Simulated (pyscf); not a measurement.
A first-order saddle from PySCF, ωB97X-D3(BJ)/def2-SVP:

```
P
H 1 1.4139
H 1 1.4161 2 100.97
Ga 1 2.3664 2 118.06 3 -132.77
H 4 1.5617 1 117.71 2 1.28
H 4 1.5625 5 127.05 1 -150.57
H 4 1.7478 5 106.98 6 -127.63
P 7 1.6733 4 129.65 5 -132.26
H 8 1.4338 7 133.97 4 -47.91
H 8 1.4387 9 90.53 1 133.20
```

Surface: singlet, charge 0. Lowest wavenumbers (cm⁻¹): 816i, 69, 186, 289, 315.

Q: What reaction is this the transition state of?

A: `[PH2][PH2]` + `[GaH3]` ⇌ `[PH2][GaH2]` + `[PH3]`, a four-centre exchange read from left to right: P–P, Ga–H broken and Ga–P, H–P formed. At CCSD(T)/def2-TZVPP + ΔMP2(QZVPP) it lies +30.2 kcal/mol from the left side and +43.3 kcal/mol from the right (each side as separated species at their lowest minima found). On the reactant side the descent ends in an adduct with a Ga–P contact, 19.8 kcal/mol under the separated species and 46.6 kcal/mol under the saddle at ωB97X-D3(BJ)/def2-TZVP. On the product side the descent ends in an adduct with a Ga–P contact (not fully relaxed), 16.5 kcal/mol under the separated species and 55.9 kcal/mol under the saddle at ωB97X-D3(BJ)/def2-TZVP. What is counted as formed (Ga–P) is already present as a longer contact in the reactant adduct; forming that adduct is a step of its own. At ωB97X-D3(BJ)/def2-TZVP the barrier from the zero used here is 26.8 kcal/mol. The same reactants have a lower exit, to H₂P–PH–GaH₂ + H₂ (barrier +26.9 kcal/mol at ωB97M-D3(BJ)/def2-TZVP, against +32.5 kcal/mol here). One saddle was located; it need not be the lowest between these sides. The CCSD(T) − MP2 part came from the unnamed code, without density fitting, on the same reference. The frozen core leaves the outer d or s,p core shells of the metals and heavy elements correlated in the MP2 and CC values, and def2-TZVPP describes them poorly, which can shift differences by a few kcal/mol. Elements up to Kr have no core potential and no relativistic terms here.
